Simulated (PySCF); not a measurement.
**B2PLYP/def2-SVP run of [C3H5N2]− (SMILES C[N-]CC#N)**

What is the vertical singlet–triplet gap of [C3H5N2]− at B2PLYP/def2-SVP? 

The results are computed with PySCF 2.14.0.

## 1. Starting point

The species is [C3H5N2]− (10 atoms), meant as a singlet with charge -1. As SMILES, `C[N-]CC#N`. The coordinates come from a GFN2-xTB relaxation. This is one conformer, not always the lowest.

Bond lengths: C1–N2 1.413 Å, N2–C3 1.409 Å, C3–C4 1.458 Å, C4–N5 1.161 Å, C1–H6 1.132 Å, C1–H7 1.097 Å, C1–H8 1.120 Å, C3–H9 1.137 Å, C3–H10 1.104 Å. Some angles: C1–N2–C3 112.2°, N2–C3–C4 106.7°, C3–C4–N5 164.3°, N2–C1–H6 113.8°, N2–C1–H7 108.6°, N2–C1–H8 115.3°, N2–C3–H9 115.7°, N2–C3–H10 109.9°, C4–C3–H9 108.6°, C4–C3–H10 108.3°.

## 2. A single-point energy at B2PLYP/def2-SVP

geometry.xyz

```xyz
10

C     -0.787930    -1.041260     0.255110
N      0.578580    -0.780400     0.005120
C      0.911100     0.572280     0.218260
C      0.436810     1.308880    -0.946870
N     -0.018050     1.604240    -1.973870
H     -1.143850    -0.678590     1.266340
H     -0.948570    -2.126530     0.225430
H     -1.503980    -0.590560    -0.478900
H      0.468310     1.047470     1.151800
H      2.007580     0.684470     0.277570
```

run.py

```python
# C[N-]CC#N
from pyscf import gto, dft, mp

mol = gto.Mole()
mol.atom = 'geometry.xyz'
mol.charge = -1
mol.basis = 'def2-svp'
mol.max_memory = 1860
mol.verbose = 3
mol.build()

mf = dft.RKS(mol)
mf.xc = '0.53*HF + 0.47*B88, 0.73*LYP'
mf.grids.level = 5
mf.conv_tol = 1e-10
mf.kernel()
if not mf.converged:
    mf = mf.newton().run(mf.mo_coeff, mf.mo_occ)

pt = mp.MP2(mf, frozen=5).run()
e_final = mf.e_tot + 0.27 * pt.e_corr
print('PT2 part  %.8f' % (0.27 * pt.e_corr))
print('Final energy', e_final)
```

Run with:

```bash
$ OMP_NUM_THREADS=1 python run.py
```

What it wrote:

```text
converged SCF energy = -226.103504597707
E(RMP2) = -227.025709368442  E_corr = -0.92220477073482
E(SCS-RMP2) = -227.005414805889  E_corr = -0.901910208181128
PT2 part  -0.24899529
Final energy -226.35249988580577
```

It took 27 s on 1 thread of Arm Neoverse V1, shared host; peak memory 0.47 GiB.

## 3. The triplet

calc.py

```python
from pyscf import gto, dft, mp

mol = gto.M(
    atom=[
    ('C', (-0.787930, -1.041260, 0.255110)),
    ('N', (0.578580, -0.780400, 0.005120)),
    ('C', (0.911100, 0.572280, 0.218260)),
    ('C', (0.436810, 1.308880, -0.946870)),
    ('N', (-0.018050, 1.604240, -1.973870)),
    ('H', (-1.143850, -0.678590, 1.266340)),
    ('H', (-0.948570, -2.126530, 0.225430)),
    ('H', (-1.503980, -0.590560, -0.478900)),
    ('H', (0.468310, 1.047470, 1.151800)),
    ('H', (2.007580, 0.684470, 0.277570)),
],
    verbose=3,
    spin=2,
    max_memory=1860,
    basis='def2-svp',
    charge=-1,
)

mf = dft.UKS(mol)
mf.xc = '0.53*HF + 0.47*B88, 0.73*LYP'
mf.conv_tol = 1e-10
mf.grids.level = 5
mf.kernel()
if not mf.converged:
    mf = mf.newton().run(mf.mo_coeff, mf.mo_occ)

pt = mp.MP2(mf, frozen=5).run()
energy = mf.e_tot + 0.27 * pt.e_corr
print('PT2 part  %.8f' % (0.27 * pt.e_corr))
print(f'total energy: {energy:.8f} hartree')
```

Run with:

```bash
$ OMP_NUM_THREADS=1 python calc.py
```

What it wrote:

```text
WARN: HOMO 0.0111710299887804 >= LUMO -0.212798521449236

WARN: HOMO 0.232311326236491 >= LUMO 0.158802302934979

WARN: HOMO 0.190650927895801 >= LUMO 0.161095451377718

WARN: HOMO 0.17831491123689 >= LUMO 0.159441538186821

converged SCF energy = -225.969410534137  <S^2> = 2.0139811  2S+1 = 3.0093063
E(UMP2) = -226.82257694538  E_corr = -0.853166411242893
E(SCS-UMP2) = -226.804793252712  E_corr = -0.835382718575249
PT2 part  -0.23035493
total energy: -226.19976547 hartree
```

Run time: 1.9 min. Hardware: 1 thread of Arm Neoverse V1, shared host; peak memory 0.5 GiB.

## 4. What came out

Level: B2PLYP/def2-SVP, 5 core orbitals frozen.

```
                                                         quantity          value
                                            singlet: total energy  -226.35250 Eh
                       singlet: HOMO energy (SCF part's orbitals)        0.08 eV
                       singlet: LUMO energy (SCF part's orbitals)        7.59 eV
   singlet: HOMO–LUMO gap (to an unbound level, set by the basis)        7.51 eV
                                            triplet: total energy  -226.19977 Eh
triplet: HOMO energy (SCF part's orbitals) (highest over α and β)        4.38 eV
 triplet: LUMO energy (SCF part's orbitals) (lowest over α and β)        4.78 eV
                                                    triplet: ⟨S²⟩          2.014
                 vertical energy of the triplet above the singlet       4.156 eV
```

**Reading.** At this shape the triplet lies 4.16 eV (96 kcal/mol) above the singlet. For an anion a state so high probably lies above electron detachment. Mulliken charges (singlet) run from -0.63 on N2 to +0.29 on C3; they depend strongly on the basis. The HOMO (singlet) lies at positive energy, 0.08 eV; only total energies tell whether the electron is bound. Mulliken charges (triplet) run from -0.61 on C4 to +0.18 on C3. The HOMO (triplet) lies at positive energy, 4.38 eV; only total energies tell whether the electron is bound.
